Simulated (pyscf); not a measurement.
**Addition across a multiple bond or ene-type step: [HN=SiH]• (SMILES N=[SiH]) + HF (SMILES F) -> H₂N–SiH•–F (SMILES N[SiH]F)**

Gas phase, doublet surface, charge 0. Bonds broken: H4–F6. Bonds formed: N1–H4, Si2–F6. PySCF, gas phase, ωB97X-D3(BJ)/def2-SVP geometries. Correlated levels are frozen-core, on RHF or UHF. ΔMP2 is the change of the MP2 total energy from the triple- to the quadruple-zeta basis.

Transition state (Å):

```xyz
6

N     -0.9121    -0.6485    -0.4829
Si    -1.0406     0.3314     0.8078
H     -0.7254    -1.6410    -0.5688
H     -1.1862     0.4883    -1.2242
H     -0.8747    -0.3254     2.1883
F     -1.3936     1.5343    -1.0394
```

One imaginary mode, 591i cm⁻¹; descent along it reached the two sides named.

```tsv
bond	change	reactant side (Å)	saddle	product side
H4–F6	breaks	0.954	1.082	3.2
N1–H4	forms	1.716	1.385	1.014
Si2–F6	forms	3.0	2.232	1.638
```

Electronic energies relative to the separated reactants (kcal/mol):

```json
[
 {"level": "ωB97X-D3(BJ)/def2-TZVP", "barrier": "0.8", "reaction energy": "-79.4", "reverse barrier": "80.3"},
 {"level": "PBE/def2-TZVP", "barrier": "-1.2", "reaction energy": "-71.2", "reverse barrier": "70.0"},
 {"level": "r²SCAN/def2-TZVP", "barrier": "-0.7", "reaction energy": "-77.1", "reverse barrier": "76.4"},
 {"level": "B3LYP-D3(BJ)/def2-TZVP", "barrier": "2.2", "reaction energy": "-74.2", "reverse barrier": "76.5"},
 {"level": "PBE0-D3(BJ)/def2-TZVP", "barrier": "-0.3", "reaction energy": "-77.3", "reverse barrier": "77.0"},
 {"level": "M06-2X/def2-TZVP", "barrier": "-0.6", "reaction energy": "-80.4", "reverse barrier": "79.8"},
 {"level": "ωB97M-D3(BJ)/def2-TZVP", "barrier": "1.2", "reaction energy": "-75.8", "reverse barrier": "77.1"},
 {"level": "HF/def2-TZVP", "barrier": "11.8", "reaction energy": "-84.6", "reverse barrier": "96.4"},
 {"level": "MP2/def2-QZVPP", "barrier": "-1.4", "reaction energy": "-82.4", "reverse barrier": "81.0"},
 {"level": "CCSD/def2-TZVPP", "barrier": "7.3", "reaction energy": "-75.0", "reverse barrier": "82.3"},
 {"level": "CCSD(T)/def2-TZVPP", "barrier": "6.1", "reaction energy": "-72.8", "reverse barrier": "78.9"},
 {"level": "CCSD(T)/def2-TZVPP + ΔMP2(QZVPP)", "barrier": "6.1", "reaction energy": "-73.5", "reverse barrier": "79.7"}
]
```

With CCSD(T)/def2-TZVPP + ΔMP2(QZVPP) energies and thermal terms (ideal gas, 1 atm, RRHO with modes under 100 cm⁻¹ raised to 100, one conformer, R ln 2 for rigid chiral ones), in kcal/mol:

```
T (K)  ΔH‡   ΔG‡     ΔH     ΔG
-----  ---  ----  -----  -----
298    5.3  14.8  -70.4  -61.3
600    4.8  24.6  -70.5  -51.9
900    4.9  34.5  -70.1  -42.7
1200   5.3  44.3  -69.5  -33.7
```

At PBE, r²SCAN, PBE0-D3(BJ), M06-2X, MP2 the saddle lies under the separated reactants, which points to a path from their complex (located at ωB97X-D3(BJ) alone). This is the saddle that the search found; another between the same sides may lie lower. The CCSD(T) − MP2 part came from the unnamed code, without density fitting, on the same reference. An open-shell T1 diagnostic exceeds 0.045.
